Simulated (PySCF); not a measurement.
C₃H₃F₃.
Numbering: `[F:1]/[CH:2]=[CH:3]\[CH:4]([F:5])[F:6]` (hydrogens: H7 on C2; H8 on C3; H9 on C4)

All values: PBE0/pcSseg-1 and CAM-B3LYP/def2-SVPD (PySCF, non-relativistic), on one gas-phase PBE0-D3(BJ)/def2-SVP geometry that isn't relaxed in the solvent. The solvent is an IEF-PCM continuum (van der Waals radii × 1.2). Specific hydrogen bonds and non-electrostatic terms are outside this model.

Gas phase at PBE0/pcSseg-1: HOMO -8.31 eV, LUMO -0.46 eV, dipole 2.26 D.

Task: What does the continuum do to the energy, the frontier levels and the dipole at PBE0/pcSseg-1 in cyclohexane and chloroform?

Result: 
```
    solvent      ε  E(solvent) − E(gas) (kJ/mol)  polarisation term (kJ/mol)  distortion of the solute (kJ/mol)  HOMO (eV)  LUMO (eV)  dipole (D)
cyclohexane  2.017                         -7.24                       -7.58                               0.34      -8.18      -0.33        2.45
 chloroform  4.711                        -12.89                      -13.97                               1.08      -8.10      -0.25        2.60
```

Polarisation term: ½ Σ q·V over the induced surface charges. Distortion: the rise of the solute's own energy as its density leaves the gas-phase optimum. From cyclohexane to chloroform the lowering changes by a factor 1.78, Onsager's factor (ε − 1)/(2ε + 1) by 1.76 and ε itself by 2.3.

Task: Which radius a makes the point-dipole formula ΔE = −[(ε − 1)/(2ε + 1)]·μ²/a³ give the value in chloroform, with the gas-phase dipole?

Result: μ = 0.889 au and |ΔE| = 0.00491 Eh give a = 2.04 Å; the farthest nucleus lies 2.40 Å from the centroid of the nuclei, so such a sphere wouldn't even hold the nuclei. The formula assumes a rigid point dipole at the centre of a sphere.

Task: Which Hirshfeld charges (PBE0/pcSseg-1) respond most in chloroform (means over atoms taken as equivalent)?

Result: 
```json
{"atoms": "H7", "environment": "vinylic hydrogen", "gas (e)": "+0.070", "solvent (e)": "+0.081", "change": "+0.011"}
{"atoms": "F5/F6", "environment": "fluorine of a CF2 group", "gas (e)": "-0.111", "solvent (e)": "-0.120", "change": "-0.009"}
{"atoms": "H9", "environment": "methine hydrogen", "gas (e)": "+0.046", "solvent (e)": "+0.052", "change": "+0.006"}
{"atoms": "C2", "environment": "vinylic C–F carbon", "gas (e)": "+0.063", "solvent (e)": "+0.069", "change": "+0.006"}
{"atoms": "H8", "environment": "vinylic hydrogen", "gas (e)": "+0.062", "solvent (e)": "+0.067", "change": "+0.005"}
{"atoms": "F1", "environment": "vinyl fluorine", "gas (e)": "-0.066", "solvent (e)": "-0.070", "change": "-0.004"}
{"atoms": "C3", "environment": "alkene CH carbon", "gas (e)": "-0.096", "solvent (e)": "-0.099", "change": "-0.003"}
{"atoms": "C4", "environment": "CHF2 carbon", "gas (e)": "+0.142", "solvent (e)": "+0.141", "change": "-0.001"}
```

Task: Which Mayer bond orders change most in chloroform?

Result: 
```json
{"bond": "C4–F6", "length (Å)": "1.354", "gas": "0.949", "solvent": "0.938", "change": "-0.011"}
{"bond": "C4–F5", "length (Å)": "1.355", "gas": "0.948", "solvent": "0.937", "change": "-0.011"}
{"bond": "F1–C2", "length (Å)": "1.327", "gas": "0.983", "solvent": "0.976", "change": "-0.007"}
{"bond": "C2–H7", "length (Å)": "1.094", "gas": "0.958", "solvent": "0.953", "change": "-0.005"}
{"bond": "C3–C4", "length (Å)": "1.488", "gas": "1.022", "solvent": "1.026", "change": "+0.004"}
{"bond": "C3–H8", "length (Å)": "1.092", "gas": "0.930", "solvent": "0.926", "change": "-0.004"}
{"bond": "C2–C3", "length (Å)": "1.329", "gas": "1.839", "solvent": "1.840", "change": "+0.001"}
{"bond": "C4–H9", "length (Å)": "1.102", "gas": "0.958", "solvent": "0.957", "change": "-0.001"}
```

Gas phase at CAM-B3LYP/def2-SVPD: HOMO -9.82 eV, LUMO 0.49 eV, dipole 2.34 D.

Task: What does the continuum do to the energy, the frontier levels and the dipole at CAM-B3LYP/def2-SVPD in chloroform?

Result: 
```csv
solvent,ε,E(solvent) − E(gas) (kJ/mol),polarisation term (kJ/mol),distortion of the solute (kJ/mol),HOMO (eV),LUMO (eV),dipole (D)
chloroform,4.711,-13.68,-15.02,1.34,-9.58,0.73,2.72
```

Task: How does the static polarisability (CAM-B3LYP/def2-SVPD, frozen core, with the continuum's full static response) change?

Result: 
```
    medium  isotropic (au)  principal values (au)  ⟨r²⟩ of the electrons (bohr²)
       gas            40.3       32.7, 37.1, 51.1                          597.3
chloroform            47.5       38.4, 43.6, 60.4                          597.3
```

The isotropic value in chloroform is 1.18 times the gas-phase one; no cavity-field correction is applied. ⟨r²⟩ is taken about the centre of nuclear charge.

Conformer computed: `[F:1]/[CH:2]=[CH:3]\[CH:4]([F:5])[F:6]`: C2–C3–C4–F5 -121°.

Wall-clock times with 9 atoms in the input: PBE0/pcSseg-1 NMR shielding (3 runs), 12 to 18 s each; TDDFT CAM-B3LYP/def2-SVPD (2 runs), 26 to 63 s each. They ran on one thread of Arm Neoverse N1. Each time covers all that its run computed. The hosts were shared with other jobs, which can slow a run.
